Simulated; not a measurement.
Predict the output of the script below (unnamed code's Python interface).

The script, `alh4n.py`:
```python
"""Basis-set convergence for AlH4N."""

import argparse
import warnings

import dft as az

parser = argparse.ArgumentParser(description="Basis-set convergence for AlH4N.")
parser.add_argument("--level", required=True, help="wavefunction method")
args = parser.parse_args()

GEOMETRY = """
N    -0.20530   -1.15530   -0.08520
Al   -0.08330    0.78940   -0.12570
H     0.62250   -1.50040   -0.44440
H    -0.28380   -1.37920    0.90030
H     0.17240    1.54330   -1.52550
H    -0.18040    1.63830    1.23430
"""

warnings.simplefilter("ignore", az.DeckWarning)

alh4n = az.Crystal.molecule()
for line in GEOMETRY.strip().splitlines():
    symbol, *xyz = line.split()
    alh4n = alh4n.atom(symbol, [float(v) for v in xyz])

base = alh4n.calculation().correlation(args.level)

energies = {}
for basis in ["cc-pVDZ", "cc-pVTZ"]:
    r = base.basis(gaussian=basis).run().report
    size = r["n_frozen"] + r["n_occupied"][0] + r["n_virtual"][0]
    energies[basis] = (r["reference_energy_ev"] / 27.211386246, r["free_energy_ev"] / 27.211386246)
    print(f"{basis:14s} {size:4d} orbitals  reference {energies[basis][0]:14.6f} Ha  total {energies[basis][1]:14.6f} Ha")

# two-point extrapolation: the basis-set error of the correlation energy falls as X^-3
small, large = (energies[b][1] - energies[b][0] for b in ("cc-pVDZ", "cc-pVTZ"))
limit = (3 ** 3 * large - 2 ** 3 * small) / (3 ** 3 - 2 ** 3)
print(f"correlation energy: {small:.6f} and {large:.6f} Ha, extrapolated {limit:.6f} Ha")
print(f"share caught by the larger set: {100 * large / limit:.1f} %")
```

```console
$ python alh4n.py --level ccsd_t
cc-pVDZ          52 orbitals  reference    -298.695545 Ha  total    -298.978327 Ha
cc-pVTZ         120 orbitals  reference    -298.730692 Ha  total    -299.074802 Ha
correlation energy: -0.282782 and -0.344111 Ha, extrapolated -0.369933 Ha
share caught by the larger set: 93.0 %
```

Against cc-pVDZ: cc-pVTZ -96.5 mHa. The last step alone is -96.47 mHa. From the first set to the last the time grows from 0.9 to 10.0 s.

Notes:
- The drop along the ladder measures the basis error, and is no property of the molecule.
- The geometry is a force-field or estimated start, not a minimum of this method, and the last set is no limit. Much of the fall in a total is atomic energy, which cancels in bond and reaction energies.
- Inner cores stay frozen, so this is valence correlation.
- For Al to Cl the sets with a tight d function, cc-pV(X+d)Z, are usual.
- An extrapolation from small basis sets is rough.
- The whole script took 12 s on 1 thread of Arm Neoverse N1 (shared host), peak memory 0.54 GiB.
